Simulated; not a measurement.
## Two structures, one formula

Two relaxed structures of C₂OS, singlet (PBE0-D4/def2-TZVP; forces vanish, vibrations not checked).

A:

O1  (1.159, -0.608, 1.231)
C2  (0.964, -1.702, 1.070)
C3  (-1.137, 0.396, -1.199)
S4  (-0.986, 1.914, -1.102)
(Å)

B:

```xyz
4
angstrom
O 1.2366 -0.6372 1.3115
C 0.4795 -0.2471 0.5085
C -0.3509 0.1818 -0.3723
S -1.3653 0.7025 -1.4478
```

Program: an electronic-structure code. Basis: def2-TZVPP. Cores are frozen in the correlated methods. B3LYP uses VWN-RPA correlation.

**Question.** Which structure is lower at CCSD(T), and by how much? (To be estimated.)

**Answer.** Computed: A, by 57.7 kJ/mol (electronic energy, against the other). By their contacts, A is a complex of CO + CS and B is C₂OS (O=C=C=S).

**Question.** Do the other methods give the same order? (A judgement: the text doesn't fix the answer.)

**Answer.** Computed: Not all: PBE-D4, r2SCAN-D4, PBE0-D4 give the other order.

```json
{"method": "PBE-D4", "E(B) − E(A) (kJ/mol)": "-41.8"}
{"method": "r2SCAN-D4", "E(B) − E(A) (kJ/mol)": "-22.1"}
{"method": "PBE0-D4", "E(B) − E(A) (kJ/mol)": "-21.1"}
{"method": "B3LYP-D4", "E(B) − E(A) (kJ/mol)": "0.7"}
{"method": "wB97M-V", "E(B) − E(A) (kJ/mol)": "41.4"}
{"method": "HF", "E(B) − E(A) (kJ/mol)": "119.1"}
{"method": "MP2", "E(B) − E(A) (kJ/mol)": "39.2"}
{"method": "CCSD", "E(B) − E(A) (kJ/mol)": "65.1"}
{"method": "CCSD(T)", "E(B) − E(A) (kJ/mol)": "57.7"}
```

No T1 diagnostic of these runs exceeds 0.022. The restricted Hartree–Fock reference is unstable towards an unrestricted one at one or more of these structures.

For scale, one of the runs: CCSD(T)/def2-TZVPP, 135 basis functions, launched by `dft run in.yaml --threads 2 --pin off --events-out ev --progress --plain --max-ram 4352MiB`. Hardware: 2 CPU threads of an Intel Xeon 6975P-C, shared host. Wall time 33 s; peak host memory 0.86 GiB.
